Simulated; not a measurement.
# [AlH4]− (SMILES [H][Al-]([H])([H])[H]): levels of theory compared

We compute a comparison of 6 runs (B2PLYP/6-31G, r2SCAN0/3-21G, RPA@PBE/3-21G, BCCD(T)/3-21G, CCSD(T)/6-31G, FCI/6-31G) of [AlH4]−. 

The calculation is run with an electronic-structure code.

6 further runs of the same task are left out: 6 that didn't finish.

## 1. Starting point

[AlH4]− has 5 atoms, charge -1, and is taken as a singlet. SMILES: `[H][Al-]([H])([H])[H]`. The H2–Al1 distance was set to 2.034 Å, away from the relaxed value.

Bond lengths: Al1–H3 1.628 Å, Al1–H4 1.628 Å, Al1–H5 1.628 Å. Angles: H3–Al1–H4 109.3°, H3–Al1–H5 109.5°, H4–Al1–H5 109.6°.

## 2. A single-point energy at B2PLYP/6-31G (run 1)

The input, in.yaml:

```yaml
crystal:
  periodic: [false, false, false]
  atoms:
    - {symbol: Al, position_ang: [-0.005028, 0.003480, -0.406824]}
    - {symbol: H, position_ang: [0.012860, -0.019320, 1.627070]}
    - {symbol: H, position_ang: [1.526462, 0.017560, -0.959694]}
    - {symbol: H, position_ang: [-0.777488, 1.338680, -0.926954]}
    - {symbol: H, position_ang: [-0.771118, -1.322160, -0.960864]}
basis:
  gaussian: {orbitals: 6-31G}
total_charge: -1
hamiltonian: {xc: {name: B2PLYP}}
correlation: {frozen_orbitals: {Al: 5, H: 0}}
accuracy: high
```

The run is started by

```sh
$ dft run in.yaml --threads 1 --pin off --max-ram 2610MiB --events-out events.jsonl --progress --plain --runs-dir runs
```

Standard output:

```text
Warning: RAYON_NUM_THREADS=1 ignored (pool sized by the plan → 1); use --threads N
Functional definition: B2PLYP
  name "B2PLYP"
  parameter a = 0.53
  parameter c = 0.27
  exchange = (1 - a)*b88_x + a*exact_x
  correlation = (1 - c)*lyp_c + c*(mp2_os + mp2_ss)
482 factors; integrals over basis functions are off by at most 2.7e-9 eV
mean field evaluation 1: about -6655.9010 eV, gradient 6.4e0 eV
mean field evaluation 2: about -6655.9030 eV, gradient 6.4e0 eV
mean field evaluation 4: about -6656.1409 eV, gradient 2.9e-1 eV
mean field evaluation 8: about -6656.1417 eV, gradient 4.3e-4 eV
mean field -6656.14166380 eV, -244.6086944496 hartree, gradient 2.7e-8 eV, S^2 0.000000; 0 other end points of the search recorded, 0 dependent functions left out
5 core orbitals not correlated: weight in the atoms' cores, before any rotation towards them, 1.000 or more for the frozen orbitals, at most 0.000 for the correlated occupied ones
reference -6656.14168827 eV, -244.6086953491 hartree; 4, 4 occupied and 12, 12 virtual orbitals, 482 factors
second order -1.96181191 eV of doubles, -0.00000000 eV of singles
Total energy: -6656.67137749 eV, -244.6281610687 hartree
```

Wall time 1.4 s (1 thread of Arm Neoverse V1, shared host); peak memory 0.095 GiB.

## 3. A single-point energy at r2SCAN0/3-21G (run 2)

The input, molecule.yaml:

```yaml
crystal:
  periodic: [false, false, false]
  atoms:
    - {symbol: Al, position_ang: [-0.005028, 0.003480, -0.406824]}
    - {symbol: H, position_ang: [0.012860, -0.019320, 1.627070]}
    - {symbol: H, position_ang: [1.526462, 0.017560, -0.959694]}
    - {symbol: H, position_ang: [-0.777488, 1.338680, -0.926954]}
    - {symbol: H, position_ang: [-0.771118, -1.322160, -0.960864]}
basis:
  gaussian: {orbitals: 3-21G.json}
total_charge: -1
hamiltonian: {xc: {name: r2SCAN0}}
accuracy: high
```

The basis set 3-21G is read from a file made from the Basis Set Exchange's data (not shown).

The run is started by

```sh
$ dft run molecule.yaml --threads 1 --pin off --max-ram 2610MiB --events-out events.jsonl --progress --plain --runs-dir runs
```

Standard output:

```text
Warning: RAYON_NUM_THREADS=1 ignored (pool sized by the plan → 1); use --threads N
Functional definition: r2SCAN0
  name "r2SCAN0"
  parameter a = 0.25
  parameter k0 = 0.174
  parameter k1 = 0.065
  parameter a1 = 4.9479
  exchange = (1 - a)*r2scan_x(k0 = k0, k1 = k1, a1 = a1) + a*exact_x
  correlation = r2scan_c
422 factors; integrals over basis functions are off by at most 3.1e-9 eV
mean field evaluation 1: about -6623.3962 eV, gradient 6.9e0 eV
mean field evaluation 2: about -6623.5684 eV, gradient 3.3e0 eV
mean field evaluation 4: about -6623.6210 eV, gradient 3.0e-1 eV
mean field evaluation 8: about -6623.6193 eV, gradient 7.8e-4 eV
mean field evaluation 16: about -6623.6193 eV, gradient 3.2e-9 eV
mean field -6623.61926271 eV, -243.4135182543 hartree, gradient 3.2e-9 eV, S^2 0.000000; 0 other end points of the search recorded, 0 dependent functions left out
reference -6623.61926343 eV, -243.4135182806 hartree; 9, 9 occupied and 12, 12 virtual orbitals, 422 factors
Total energy: -6623.61926343 eV, -243.4135182806 hartree
```

It took 2 s on 1 thread of Arm Neoverse V1, shared host; peak memory 0.12 GiB.

Runs 3 to 5 aren't shown in full; the table further down has their settings and results.

## 4. The energy at FCI/6-31G (run 6)

The input, job.yaml:

```yaml
crystal:
  periodic: [false, false, false]
  atoms:
    - symbol: Al
      position_ang: [-0.005028, 0.003480, -0.406824]
    - symbol: H
      position_ang: [0.012860, -0.019320, 1.627070]
    - symbol: H
      position_ang: [1.526462, 0.017560, -0.959694]
    - symbol: H
      position_ang: [-0.777488, 1.338680, -0.926954]
    - symbol: H
      position_ang: [-0.771118, -1.322160, -0.960864]
basis:
  gaussian:
    orbitals: 6-31G
accuracy: high
total_charge: -1
correlation:
  method: fci
  frozen_orbitals: {Al: 5, H: 0}
```

The run is started by

```sh
$ dft run job.yaml --threads 1 --pin off --max-ram 2610MiB --events-out events.jsonl --progress --plain --runs-dir runs
```

Standard output:

```text
Warning: RAYON_NUM_THREADS=1 ignored (pool sized by the plan → 1); use --threads N
Functional definition: HF
  name "HF"
  exchange = exact_x
  correlation = 0
482 factors; integrals over basis functions are off by at most 2.7e-9 eV
mean field evaluation 1: about -6643.7420 eV, gradient 7.8e0 eV
mean field evaluation 2: about -6643.7461 eV, gradient 7.8e0 eV
mean field evaluation 4: about -6644.1523 eV, gradient 2.6e-1 eV
mean field evaluation 8: about -6644.1534 eV, gradient 6.3e-4 eV
mean field -6644.15341447 eV, -244.1681344128 hartree, gradient 1.1e-8 eV, S^2 0.000000; 0 other end points of the search recorded, 0 dependent functions left out
5 core orbitals not correlated: weight in the atoms' cores, before any rotation towards them, 1.000 or more for the frozen orbitals, at most 0.000 for the correlated occupied ones
reference -6644.15341447 eV, -244.1681344128 hartree; 4, 4 occupied and 12, 12 virtual orbitals, 482 factors
state -6646.32326049 eV, -244.2478747834 hartree
Total energy: -6646.32326049 eV, -244.2478747834 hartree
```

Wall time 11 s (1 thread of Arm Neoverse V1, shared host); peak memory 0.31 GiB.

## 5. All runs side by side

| run | level | frozen core orbitals | energy (Eh) | wall time |
| --- | --- | --- | --- | --- |
| 1 | B2PLYP/6-31G | 5 | -244.628161 | 1.4 s |
| 2 | r2SCAN0/3-21G | – | -243.413518 | 2 s |
| 3 | RPA@PBE/3-21G | 5 | -242.986713 | 1.2 s |
| 4 | BCCD(T)/3-21G | 5 | -242.938920 | 0.18 s |
| 5 | CCSD(T)/6-31G | 5 | -244.247381 | 0.24 s |
| 6 | FCI/6-31G | 5 | -244.247875 | 11 s |

## 6. Outcome

```
                                          quantity          value
                               run 6: total energy  -244.24787 Eh
run 6: correlation energy (5 core orbitals frozen)      -79.7 mEh
```

Against full CI in this basis: CCSD(T) +0.5 mEh. Totals of different functionals can't be ranked against each other. All runs together took 17 s, the longest 11 s.
